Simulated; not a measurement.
Program: an electronic-structure code.

input.yaml

```yaml
crystal:
  periodic: [false, false, false]
  atoms:
    - { symbol: B, position_ang: [-0.15042, -0.026817, 0.174934] }
    - { symbol: H, position_ang: [-0.383924, 0.274985, 1.338251] }
    - { symbol: H, position_ang: [0.937093, 0.33954, -0.231303] }
    - { symbol: C, position_ang: [-1.379686, 0.05925, -0.84212] }
    - { symbol: H, position_ang: [-2.310506, -0.423694, -0.480654] }
    - { symbol: H, position_ang: [-1.637074, 1.125834, -0.986719] }
    - { symbol: H, position_ang: [-1.154843, -0.34804, -1.845061] }
    - { symbol: O, position_ang: [0.152423, -1.749796, 0.325189] }
    - { symbol: H, position_ang: [-0.693914, -2.118384, 0.660427] }
    - { symbol: H, position_ang: [0.780652, -1.820378, 1.075556] }
magnetization:
  spin_polarized: true
  initial_magnetization: 1
basis:
  gaussian: { orbitals: "6-31G*" }
hamiltonian:
  xc: pbe
  dispersion: d4
neb:
  order_check: false
  images: 7
  f_tol: 0.05
  max_iterations: 8
  final_atoms:
    - { symbol: B, position_ang: [0.00965298, -0.430792, -0.78276873] }
    - { symbol: H, position_ang: [0.05372867, -0.7506413, 3.23503217] }
    - { symbol: H, position_ang: [0.99625248, 0.13025872, -1.20053777] }
    - { symbol: C, position_ang: [-1.44706081, 0.05284723, -1.1451796] }
    - { symbol: H, position_ang: [-2.26551318, -0.5356074, -0.68908832] }
    - { symbol: H, position_ang: [-1.58134269, 1.10991946, -0.84828535] }
    - { symbol: H, position_ang: [-1.58871816, 0.03747253, -2.24244948] }
    - { symbol: O, position_ang: [0.27577582, -1.51158392, 0.0166753] }
    - { symbol: H, position_ang: [-0.55613693, -1.92911129, 0.32353236] }
    - { symbol: H, position_ang: [0.26316282, -0.86026203, 2.52156943] }
  initial_path:
    images:
      - { positions_ang: [[-0.15042, -0.026817, 0.174934], [-0.383924, 0.274985, 1.338251], [0.937093, 0.33954, -0.231303], [-1.379686, 0.05925, -0.84212], [-2.310506, -0.423694, -0.480654], [-1.637074, 1.125834, -0.986719], [-1.154843, -0.34804, -1.845061], [0.152423, -1.749796, 0.325189], [-0.693914, -2.118384, 0.660427], [0.780652, -1.820378, 1.075556]] }
      - { positions_ang: [[-0.10293818, -0.03240382, 0.12354457], [-0.27171053, 0.21266342, 1.38052462], [0.96687102, 0.2127336, -0.33283879], [-1.37325151, 0.05254179, -0.83474434], [-2.22999032, -0.52617204, -0.49310838], [-1.69653334, 1.08815558, -0.87606176], [-1.15779353, -0.25792358, -1.86041576], [0.10927396, -1.72292344, 0.39084758], [-0.67672259, -2.14039737, 0.49738771], [0.59259602, -1.57377413, 1.19336455]] }
      - { positions_ang: [[-0.05545636, -0.03799063, 0.07215515], [-0.15949705, 0.15034183, 1.42279824], [0.99664905, 0.0859272, -0.43437458], [-1.36681702, 0.04583359, -0.82736868], [-2.14947465, -0.62865009, -0.50556277], [-1.75599268, 1.05047716, -0.76540452], [-1.16074406, -0.16780716, -1.87577052], [0.06612492, -1.69605088, 0.45650616], [-0.65953119, -2.16241075, 0.33434842], [0.40454004, -1.32717027, 1.31117309]] }
      - { positions_ang: [[-0.00797454, -0.04357745, 0.02076572], [-0.04728358, 0.08802025, 1.46507187], [1.02642707, -0.04087921, -0.53591038], [-1.36038253, 0.03912538, -0.81999302], [-2.06895897, -0.73112813, -0.51801715], [-1.81545201, 1.01279874, -0.65474728], [-1.16369459, -0.07769074, -1.89112528], [0.02297588, -1.66917832, 0.52216475], [-0.64233978, -2.18442412, 0.17130914], [0.21648405, -1.0805664, 1.42898164]] }
      - { positions_ang: [[0.03950728, -0.04916426, -0.0306237], [0.0649299, 0.02569867, 1.50734549], [1.05620509, -0.16768561, -0.63744617], [-1.35394805, 0.03241718, -0.81261736], [-1.9884433, -0.83360617, -0.53047154], [-1.87491135, 0.97512032, -0.54409005], [-1.16664512, 0.01242568, -1.90648004], [-0.02017316, -1.64230577, 0.58782333], [-0.62514837, -2.20643749, 0.00826985], [0.02842807, -0.83396254, 1.54679019]] }
      - { positions_ang: [[0.03204371, -0.1445712, -0.21865996], [0.06212959, -0.16838632, 1.93926716], [1.04121694, -0.09319953, -0.77821907], [-1.37722624, 0.03752469, -0.89575792], [-2.05771077, -0.75910648, -0.57012573], [-1.80151919, 1.0088201, -0.62013887], [-1.27216338, 0.0186874, -1.9904724], [0.05381409, -1.6096253, 0.44503632], [-0.60789551, -2.13710594, 0.08708548], [0.08711176, -0.84053741, 1.790485]] }
      - { positions_ang: [[0.02458013, -0.23997813, -0.40669622], [0.05932928, -0.36247132, 2.37118883], [1.02622879, -0.01871345, -0.91899197], [-1.40050443, 0.0426322, -0.97889848], [-2.12697824, -0.68460679, -0.60977993], [-1.72812702, 1.04251989, -0.6961877], [-1.37768164, 0.02494911, -2.07446476], [0.12780133, -1.57694484, 0.30224931], [-0.59064265, -2.06777439, 0.1659011], [0.14579545, -0.84711228, 2.03417981]] }
      - { positions_ang: [[0.01711656, -0.33538507, -0.59473248], [0.05652898, -0.55655631, 2.8031105], [1.01124064, 0.05577264, -1.05976487], [-1.42378262, 0.04773972, -1.06203904], [-2.19624571, -0.61010709, -0.64943413], [-1.65473485, 1.07621967, -0.77223653], [-1.4831999, 0.03121082, -2.15845712], [0.20178857, -1.54426438, 0.15946231], [-0.57338979, -1.99844284, 0.24471673], [0.20447913, -0.85368715, 2.27787462]] }
      - { positions_ang: [[0.00965298, -0.430792, -0.78276873], [0.05372867, -0.7506413, 3.23503217], [0.99625248, 0.13025872, -1.20053777], [-1.44706081, 0.05284723, -1.1451796], [-2.26551318, -0.5356074, -0.68908832], [-1.58134269, 1.10991946, -0.84828535], [-1.58871816, 0.03747253, -2.24244948], [0.27577582, -1.51158392, 0.0166753], [-0.55613693, -1.92911129, 0.32353236], [0.26316282, -0.86026203, 2.52156943]] }
```

Launched with:

```bash
$ dft run input.yaml --threads 1 --pin off --max-ram 2048MiB --backend cpu --events-out ev --progress --plain --runs-dir out
```

Q: What does the program answer?

A: The program refused the input.

```
Error: a molecule whose nuclei and cores have a total charge of 26 cannot have a net charge of 0 together with 1 unpaired electrons
```

Cost: the PBE-D4/6-31G* path search behind this (10 atoms in its input) lasted 0.04 s of wall time on one thread of Arm Neoverse V2. The host was shared, so the time is rough. The program was a development build.
